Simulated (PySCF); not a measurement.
# A workflow on CH4SSi (SMILES C[Si]S)

We compute an energy scan (MP2/pc-0), then the energy along one coordinate (B3LYP-D3(op)/jun-cc-pV(D+d)Z) of CH4SSi. 

The results are computed with PySCF 2.14.0.

## (1) Starting point

CH4SSi has 7 atoms, charge 0, and is taken as a singlet. SMILES: `C[Si]S`. The shape is that of a PBE0-D4/def2-TZVP optimisation. This is one conformer, not always the lowest.

Bond lengths: C1–Si2 1.900 Å, Si2–S3 2.131 Å, C1–H4 1.092 Å, C1–H5 1.099 Å, C1–H6 1.093 Å, S3–H7 1.344 Å. Angles: C1–Si2–S3 95.9°, Si2–C1–H4 116.0°, Si2–C1–H5 106.7°, Si2–C1–H6 110.2°, Si2–S3–H7 96.6°, H4–C1–H5 107.8°, H4–C1–H6 109.3°, H5–C1–H6 106.4°.

## (2) An energy scan at MP2/pc-0 (run 1)

File input.py:

```python
import numpy
from pyscf import gto, scf, mp
from scipy.spatial.transform import Rotation

mol = gto.Mole()
mol.atom = [
    ('C', (-0.832900, 0.619900, -0.259300)),
    ('Si', (0.524600, 0.221700, 1.009400)),
    ('S', (1.327900, -1.447800, -0.043800)),
    ('H', (-1.182900, -0.218500, -0.865200)),
    ('H', (-0.416500, 1.374800, -0.940400)),
    ('H', (-1.686600, 1.089200, 0.237000)),
    ('H', (2.327500, -1.707400, 0.816400)),
]
mol.basis = 'pc-0'
mol.max_memory = 1860
mol.verbose = 3
mol.build()

x0 = mol.atom_coords(unit='angstrom')
axis = x0[1] - x0[2]
r0 = 177.587  # dihedral 7-3-2-1 of the start, degrees
axis /= numpy.linalg.norm(axis)

scan, good = [], []
for r in [0, 40, 80, 120, 160]:
    xyz = x0.copy()
    xyz[[0, 1, 3, 4, 5]] = Rotation.from_rotvec(axis * numpy.radians(r - r0)).apply(x0[[0, 1, 3, 4, 5]] - x0[1]) + x0[1]
    mol.set_geom_(xyz, unit='angstrom')
    mf = scf.RHF(mol)
    mf.kernel()
    pt = mp.MP2(mf, frozen=11).run()
    e_tot = pt.e_tot
    scan.append((r, e_tot))
    good.append(mf.converged)
    print('dihedral = %.1f deg   E = %.8f Eh   converged: %s' % (r, e_tot, good[-1]))

e0 = min(e for r, e in scan)
print('angle   E - Emin (kcal/mol)')
for r, e in scan:
    print('%6.3f %10.3f' % (r, (e - e0) * 627.5095))
```

Run with:

```
$ OMP_NUM_THREADS=1 python input.py
```

Log:

```text
converged SCF energy = -726.169644045673
E(RMP2) = -726.338740367075  E_corr = -0.169096321401606
E(SCS-RMP2) = -726.344476884405  E_corr = -0.174832838732043
dihedral = 0.0 deg   E = -726.33874037 Eh   converged: True
converged SCF energy = -726.161404554644
E(RMP2) = -726.328554490156  E_corr = -0.167149935511093
E(SCS-RMP2) = -726.33457433712  E_corr = -0.173169782475866
dihedral = 40.0 deg   E = -726.32855449 Eh   converged: True
converged SCF energy = -726.147841990779
E(RMP2) = -726.312344131939  E_corr = -0.164502141159587
E(SCS-RMP2) = -726.318687995069  E_corr = -0.170846004289656
dihedral = 80.0 deg   E = -726.31234413 Eh   converged: True
converged SCF energy = -726.155343383954
E(RMP2) = -726.321251015562  E_corr = -0.165907631608027
E(SCS-RMP2) = -726.327440537535  E_corr = -0.172097153580181
dihedral = 120.0 deg   E = -726.32125102 Eh   converged: True
converged SCF energy = -726.171306044222
E(RMP2) = -726.339143103344  E_corr = -0.1678370591217
E(SCS-RMP2) = -726.345142450525  E_corr = -0.173836406302975
dihedral = 160.0 deg   E = -726.33914310 Eh   converged: True
angle   E - Emin (kcal/mol)
 0.000      0.253
40.000      6.644
80.000     16.817
120.000     11.227
160.000      0.000
```

It took 1.5 s on 1 thread of Arm Neoverse V1, shared host; peak memory 0.12 GiB.

The scan, from its lowest point:

```csv
H7–S3–Si2–C1 (°),energy (kJ/mol)
0.000,1.1
40.000,27.8
80.000,70.4
120.000,47.0
160.000,0.0
```

## (3) The energy along one coordinate at B3LYP-D3(op)/jun-cc-pV(D+d)Z (COSMO chloroform) (run 2)

File mol.xyz:

```xyz
7
CH4SSi
C     -0.832900     0.619900    -0.259300
Si     0.524600     0.221700     1.009400
S      1.327900    -1.447800    -0.043800
H     -1.182900    -0.218500    -0.865200
H     -0.416500     1.374800    -0.940400
H     -1.686600     1.089200     0.237000
H      2.327500    -1.707400     0.816400
```

File job.py:

```python
# C[Si]S
import numpy
from pyscf import gto, dft, solvent
from scipy.spatial.transform import Rotation

molecule = gto.Mole()
molecule.atom = 'mol.xyz'
molecule.spin = 0
molecule.max_memory = 1860
molecule.basis = 'jun-cc-pv(d+d)z'
molecule.verbose = 3
molecule.charge = 0
molecule.build()

x0 = molecule.atom_coords(unit='angstrom')
axis = x0[1] - x0[2]
r0 = 177.587  # dihedral 7-3-2-1 of the start, degrees
axis /= numpy.linalg.norm(axis)

scan, good = [], []
for r in [0, 40, 80, 120, 160, 200, 240, 280, 320]:
    xyz = x0.copy()
    xyz[[0, 1, 3, 4, 5]] = Rotation.from_rotvec(axis * numpy.radians(r - r0)).apply(x0[[0, 1, 3, 4, 5]] - x0[1]) + x0[1]
    molecule.set_geom_(xyz, unit='angstrom')
    mf = dft.RKS(molecule)
    mf.xc = 'b3lyp'
    mf = mf.PCM()
    mf.with_solvent.method = 'COSMO'
    mf.with_solvent.eps = 4.7113  # chloroform
    mf.disp = 'd3op'
    mf.kernel()
    energy = mf.e_tot
    scan.append((r, energy))
    good.append(mf.converged)
    print('dihedral = %.1f deg   E = %.8f Eh   converged: %s' % (r, energy, good[-1]))

e0 = min(e for r, e in scan)
print('angle   E - Emin (kcal/mol)')
for r, e in scan:
    print('%6.3f %10.3f' % (r, (e - e0) * 627.5095))
```

Run with:

```
$ OMP_NUM_THREADS=1 python job.py
```

Log:

```text
WARN: PCM is an experimental feature. It is still in testing.
Features and APIs may be changed in the future.

converged SCF energy = -728.243404213013
dihedral = 0.0 deg   E = -728.24340421 Eh   converged: True

WARN: PCM is an experimental feature. It is still in testing.
Features and APIs may be changed in the future.

converged SCF energy = -728.23560817395
dihedral = 40.0 deg   E = -728.23560817 Eh   converged: True

WARN: PCM is an experimental feature. It is still in testing.
Features and APIs may be changed in the future.

converged SCF energy = -728.221937426538
dihedral = 80.0 deg   E = -728.22193743 Eh   converged: True

WARN: PCM is an experimental feature. It is still in testing.
Features and APIs may be changed in the future.

converged SCF energy = -728.230496497587
dihedral = 120.0 deg   E = -728.23049650 Eh   converged: True

WARN: PCM is an experimental feature. It is still in testing.
Features and APIs may be changed in the future.

converged SCF energy = -728.24658275584
dihedral = 160.0 deg   E = -728.24658276 Eh   converged: True

WARN: PCM is an experimental feature. It is still in testing.
Features and APIs may be changed in the future.

converged SCF energy = -728.245236048112
dihedral = 200.0 deg   E = -728.24523605 Eh   converged: True

WARN: PCM is an experimental feature. It is still in testing.
Features and APIs may be changed in the future.

converged SCF energy = -728.228299202693
dihedral = 240.0 deg   E = -728.22829920 Eh   converged: True

WARN: PCM is an experimental feature. It is still in testing.
Features and APIs may be changed in the future.

converged SCF energy = -728.22302828084
dihedral = 280.0 deg   E = -728.22302828 Eh   converged: True

WARN: PCM is an experimental feature. It is still in testing.
Features and APIs may be changed in the future.

converged SCF energy = -728.236934597814
dihedral = 320.0 deg   E = -728.23693460 Eh   converged: True
angle   E - Emin (kcal/mol)
 0.000      1.995
40.000      6.887
80.000     15.465
120.000     10.094
160.000      0.000
200.000      0.845
240.000     11.473
280.000     14.781
320.000      6.054
```

Wall time 2.6 min (1 thread of Arm Neoverse V1, shared host); peak memory 0.56 GiB.

The scan, from its lowest point:

```
H7–S3–Si2–C1 (°)  energy (kJ/mol)
           0.000              8.3
          40.000             28.8
          80.000             64.7
         120.000             42.2
         160.000              0.0
         200.000              3.5
         240.000             48.0
         280.000             61.8
         320.000             25.3
```
